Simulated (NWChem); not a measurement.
# phenol (C$_{6}$H$_{6}$O); SMILES Oc1ccccc1

```xyz
13

O     -0.0645    -2.2967     0.0000
C     -0.0088    -0.9477     0.0000
C     -1.2185    -0.2438     0.0000
C     -1.2100     1.1470     0.0000
C     -0.0064     1.8549     0.0000
C      1.1955     1.1504     0.0000
C      1.1999    -0.2435     0.0000
H      0.8308    -2.6511     0.0000
H     -2.1524    -0.8095     0.0000
H     -2.1605     1.6867     0.0000
H     -0.0069     2.9469     0.0000
H      2.1472     1.6880     0.0000
H      2.1477    -0.7918     0.0000
```
Atoms are numbered in this order, from 1.

Results from NWChem. Geometry: optimised at PBE0/def2-SVP. Total energies compare along this basis series because the functional is fixed.

```tsv
level	basis functions	energy (Ha)	highest occupied level (eV)	orbital gap (eV)	dipole (D)
B3LYP/def2-SVP	128	-307.2495	?	?	1.35
B3LYP/def2-SVPD	191	-307.2694	-6.37	5.83	1.29
B3LYP/def2-TZVP	253	-307.5924	-6.29	5.82	1.32
B3LYP/def2-TZVPP	301	-307.5961	-6.30	5.81	1.30
```

Question: Fill in the missing entries.

Answer: 
- B3LYP/def2-SVP, highest occupied level (eV): -6.16
- B3LYP/def2-SVP, orbital gap (eV): 5.91
